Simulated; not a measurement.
We consider wurtzite ZnSe (metastable phase), described by PBE (plane waves, PAW).

Numerical settings: plane-wave cutoff 520 eV, 12×12×6 k mesh (along the axes of the cell as run), Fermi–Dirac smearing 0.01 eV, scalar-relativistic PAW data made under PBE.

Shape and atoms are relaxed at each volume.

The direct gap at Γ against volume; x = 100 ln(V/23.573 Å³). One gap is withheld.

```
V (Å³/atom)      x  gap (eV)
-----------  -----  --------
22.630       -4.08         ?
23.102       -2.02     1.272
23.573        0.00     1.192
24.045        1.98     1.113
24.516        3.92     1.040
```

Fit a straight line to the rows shown, give the volume deformation potential and predict the withheld gap.

Means of the 4 rows: x̄ = 0.970, ȳ = 1.1542 eV. Σ(x − x̄)(y − ȳ) = -0.7674 and Σ(x − x̄)² = 19.604, so the slope is -0.0391 eV per unit of x, and dE_g/d ln V = -3.9 eV. At x = -4.08: 1.1542 + (-0.0391) × (-4.08 − (0.970)) = 1.352 eV. The run gives 1.354 eV, 0.002 eV above the line.

Spin–orbit coupling is not included.

Note: the volume lies 5 % above that of the published cell; the bulk modulus comes from volumes at which shape and atoms were relaxed.

The program is an electronic-structure code.
